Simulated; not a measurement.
The first iterations of a band of H$_{5}$NSi (7 atoms, charge 0, multiplicity 1).

Computed with RKS PBE-D4/def2-SVP.

| Property | Result |
| --- | --- |
| movable images | 7 |
| climbing image | yes |
| spring | 5.0 eV/Å² |
| optimiser | quadratic models (default) |
| start path | through a guess of the saddle point |
| force threshold | 0.05 eV/Å |
| iteration limit | 60 |
| end points | relaxed |

Initial state:

```xyz
7
Properties=species:S:1:pos:R:3
Si 0.166 0.067 0.107
H 0.149 0.060 1.623
H 1.609 0.121 -0.315
N -0.669 1.374 -0.699
H -1.688 1.414 -0.607
H -0.283 2.317 -0.597
H -0.461 -1.224 -0.344
```

Final state:

```xyz
7
Properties=species:S:1:pos:R:3
Si 0.188 0.174 -1.058
H 1.202 -0.426 1.842
H 1.607 -0.190 1.227
N -0.905 1.504 -0.850
H -1.836 1.478 -0.423
H -0.658 2.452 -1.150
H -0.775 -0.863 -0.420
```

| iteration | highest image above the first end (eV) | largest band force component (eV/Å) |
| --- | --- | --- |
| 1 | 3.925 | 3.688 |
| 2 | 2.860 | 2.495 |
| 3 | 2.650 | 2.304 |
| 4 | 2.434 | 1.323 |
| 5 | 2.273 | 1.081 |

**Question.** Does the band converge within its limit, and where does its top end?

**Answer.** The forces met the threshold. It ended after 15 iterations with the highest image 2.356 eV above the first end. A vibrational analysis at the climbing image gives one clearly imaginary mode, 1104i cm⁻¹: a first-order saddle point. The orbitals stay closed-shell, which can raise the energy where a bond breaks towards radicals; this wasn't checked here.

Time of the run: 110 s on 1 thread of Arm Neoverse V1, with other jobs on the host, peak memory 0.1 GiB.
